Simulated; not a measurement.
Results of BLYP (PAW) for cubic perovskite KNbO3 (cubic high-temperature phase).

Numerical settings: plane-wave cutoff 520 eV, 8×8×8 k mesh, Fermi–Dirac smearing 0.01 eV, no spin polarisation, scalar-relativistic PAW data made under PBE.

Pressure at four volumes; x = ln(V/13.396 Å³). One pressure is withheld.

| V (Å³/atom) | x | P (GPa) |
|---|---|---|
| 12.593 | -0.0618 | ? |
| 12.861 | -0.0408 | 7.41 |
| 13.396 | 0.0000 | 0.00 |
| 14.200 | 0.0583 | -8.44 |

Question: Pass a parabola P(x) through the three rows shown, estimate the bulk modulus and its pressure derivative near zero pressure, and predict the withheld pressure.

Answer: Slopes between the rows: (0.00 − (7.41))/(0.0000 − (-0.0408)) = -181.62 and (-8.44 − (0.00))/(0.0583 − (0.0000)) = -144.77 GPa. Their difference over the span 0.0991 is c = 36.85/0.0991 = 371.8 GPa, so P(x) = 7.41 + (-181.62)(x − (-0.0408)) + 371.8 (x − (-0.0408))(x − (0.0000)). At the middle row B = −dP/dx = −[-181.62 + 371.8 × 0.0408] = 166.5 GPa, and B′ = dB/dP = 2c/B = 4.5. At x = -0.0618 the parabola gives 11.71 GPa; the run gives 11.78 GPa. The Birch–Murnaghan fit to the energies at all volumes has B0 = 165 GPa and B′ = 4.5.

Note: the relaxation could not lower the start's symmetry, so the cell can be a saddle point above a distorted one.
